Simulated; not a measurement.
Molecule: C$_{2}$H$_{9}$OSi$_{2}$, net charge 0, doublet state. It need not be the lowest isomer of its formula. SMILES: [SiH3]O[SiH](C)[CH2]
Geometry from a B3LYP-D3(BJ)/def2-TZVP optimisation:
```
Si
O 1 1.6464
Si 2 1.6343 1 145.05
H 3 1.4787 2 108.48 1 177.21
H 3 1.4826 4 109.36 2 -120.58
H 3 1.4832 4 109.31 5 -118.79
H 1 1.4845 2 106.02 3 163.41
C 1 1.8421 7 110.25 2 118.64
H 8 1.0850 1 122.93 7 92.42
H 8 1.0850 9 114.25 1 177.29
C 1 1.8662 7 109.56 2 -119.27
H 11 1.0917 1 110.76 7 57.70
H 11 1.0920 12 108.21 1 -122.16
H 11 1.0929 12 107.95 13 -116.67
```
Charge 0, spin multiplicity 2.


Wanted: enthalpy of formation at 298 K (from the atomisation energy, B3LYP-D3(BJ)/def2-TZVP harmonic zero-point and thermal terms from the program, and the atoms' enthalpies of formation in the G2/97 table, which holds older values for B and Si; no spin-orbit terms, and no core term in the frozen-core levels), in kcal/mol. Cores are frozen in the correlated levels unless marked. Open shells are spin-unrestricted. Spin-orbit coupling is left out. Non-relativistic. The coupled-cluster limit lacks core correlation, which all-electron functionals hold. CBS(X,Y): correlation extrapolated as X^-3; Hartree-Fock from the larger set.

```json
[
 {"level": "HF/cc-pV(Q+d)Z", "program": "unnamed code", "enthalpy of formation at 298 K (kcal/mol)": "209.6", "minus last row": "280.2"},
 {"level": "BLYP-D3(BJ)/def2-TZVPD", "program": "unnamed code + dftd3", "enthalpy of formation at 298 K (kcal/mol)": "-56.6", "minus last row": "14.0"},
 {"level": "CAM-B3LYP-D3(BJ)/def2-TZVPD", "program": "unnamed code + dftd3", "enthalpy of formation at 298 K (kcal/mol)": "-73.5", "minus last row": "-2.9"},
 {"level": "CAM-B3LYP/def2-TZVPD", "program": "unnamed code", "enthalpy of formation at 298 K (kcal/mol)": "-67.3", "minus last row": "3.3"},
 {"level": "MP2/cc-pV(Q+d)Z", "program": "unnamed code", "enthalpy of formation at 298 K (kcal/mol)": "-66.0", "minus last row": "4.6"},
 {"level": "SCS-MP2/6-31G", "program": "unnamed code", "enthalpy of formation at 298 K (kcal/mol)": "162.5", "minus last row": "233.1"},
 {"level": "CCSD/6-31G", "program": "unnamed code", "enthalpy of formation at 298 K (kcal/mol)": "165.1", "minus last row": "235.7"},
 {"level": "CCSD/cc-pV(Q+d)Z", "program": "unnamed code", "enthalpy of formation at 298 K (kcal/mol)": "-46.2", "minus last row": "24.4"},
 {"level": "CCSD(T) with core electrons (1s frozen past Ne)/cc-pwCVTZ", "program": "unnamed code", "enthalpy of formation at 298 K (kcal/mol)": "-43.9", "minus last row": "26.7"},
 {"level": "CCSD(T)/CBS(cc-pV(T+d)Z,cc-pV(Q+d)Z)", "program": "unnamed code", "enthalpy of formation at 298 K (kcal/mol)": "-70.6", "minus last row": "0.0"}
]
```
